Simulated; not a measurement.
Input for the program: R-RI-MP2/aug-cc-pV(Q+d)Z on C2H4 (SMILES C=C) with ghost functions. Files ending in .json are basis or fitting sets from the Basis Set Exchange.

Input:
```yaml
crystal:
  periodic: [false, false, false]
  atoms:
    - {symbol: C, position_ang: [-0.17321058, -0.67326616, 0.00477811]}
    - {symbol: C, position_ang: [-0.05183494, 0.63968581, 0.14238068]}
    - {symbol: H, position_ang: [-1.13728974, -1.16475925, 0.05475433]}
    - {symbol: H, position_ang: [0.68644867, -1.31057225, -0.16351888]}
    - {symbol: H, position_ang: [0.91217264, 1.13126436, 0.09237300]}
    - {symbol: H, position_ang: [-0.91156271, 1.27696807, 0.31066209]}
basis:
  gaussian:
    orbitals: aug-cc-pV_Q+d_Z.json
    fitting: {mean_field: def2-universal-JKFIT, correlation: aug-cc-pVQZ-RIFIT.json}
    ghost_atoms:
      - {symbol: S, position_ang: [0.45340641, -0.45970462, 3.97122306]}
      - {symbol: H, position_ang: [0.26587498, -0.31316285, 2.64742752]}
      - {symbol: H, position_ang: [-0.85976924, -0.35852233, 4.23113249]}
magnetization: {spin_polarized: false}
correlation: {method: mp2, electrons: outside_noble_gas}
scf: {lower_state_search: off}
```

Question: What total energy does the run end on?

Answer: -78.4276 hartree.

Question: How many basis functions does it have, and what does it roughly cost on one machine?

Answer: 525 functions; roughly 10 core-seconds.
